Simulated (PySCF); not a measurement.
Compound: C₄H₉S (charge -1).
Geometry (GFN2-xTB, Å), atoms numbered from 1 in this order:
```xyz
14
C4H9S angstrom
C      1.395   -0.677   -0.664
C      0.501    0.561   -0.645
C     -0.384    0.691    0.597
C     -1.400   -0.445    0.697
S     -1.235    2.294    0.563
H      2.067   -0.650   -1.523
H      0.801   -1.587   -0.726
H      1.999   -0.723    0.242
H      1.127    1.457   -0.699
H     -0.145    0.564   -1.527
H      0.259    0.670    1.494
H     -0.918   -1.420    0.823
H     -2.055   -0.269    1.548
H     -2.014   -0.466   -0.204
```

Structure optimised with GFN2-xTB, isolated species.

Take the most abundant isotopes and a rigid rotor. The values belong to one conformer with, in the numbering `[CH3:1][CH2:2][C@H:3]([CH3:4])[S-:5]`, C1–C2–C3–C4 -64°.

Question: Give the principal moments of inertia and the rotational constants in GHz.

Answer: Ia = 74.34, Ib = 213.89, Ic = 268.38 u·Å²; 505379 MHz·u·Å²/I gives 6798, 2363 and 1883 MHz, that is A = 6.7981, B = 2.3628, C = 1.8831 GHz.

Question: What kind of rotor is it?

Answer: An asymmetric top; Ray's κ = -0.805.

Question: Is it planar, by Δ = Ic − Ia − Ib?

Answer: Not planar: Δ = Ic − Ia − Ib = -19.85 u·Å². For a rigid frame Δ = −2 Σ m c², so Σ m c² = 9.93 u·Å² lies off the ab plane: 7.18 from hydrogen and 2.74 from heavier atoms. The atom farthest from that plane is 1.45 Å away.

Question: Give the other two planar moments, Paa and Pbb, and the rms extents of the mass along the axes.

Answer: Paa = Σ m a² = (Ib + Ic − Ia)/2 = 203.96 and Pbb = Σ m b² = (Ia + Ic − Ib)/2 = 64.42 u·Å². With the mass M = 89.04 u, the rms extents √(P/M) along a, b and c are 1.51, 0.85, 0.33 Å.

Question: List the rotational levels J(Ka,Kc) to J = 3 (MHz).

Answer: Above 0(0,0):
J = 1: 1(0,1) 4246, 1(1,1) 8681, 1(1,0) 9161
J = 2: 2(0,2) 12701, 2(1,2) 16693, 2(1,1) 18133, 2(2,1) 31438, 2(2,0) 31475
J = 3: 3(0,3) 25293, 3(1,3) 28689, 3(1,2) 31566, 3(2,2) 44176, 3(2,1) 44359, 3(3,1) 67574, 3(3,0) 67576
Those of J = 1 are B + C, A + C and A + B.

Whether it is a minimum is left open (no frequencies). Constants of a rigid frame at the computed geometry: no zero-point averaging, no centrifugal distortion.

Cost: the PBE0/pcSseg-1 NMR shielding run behind this (14 atoms in its input) took 9.2 s of wall time on one thread (processor not recorded).
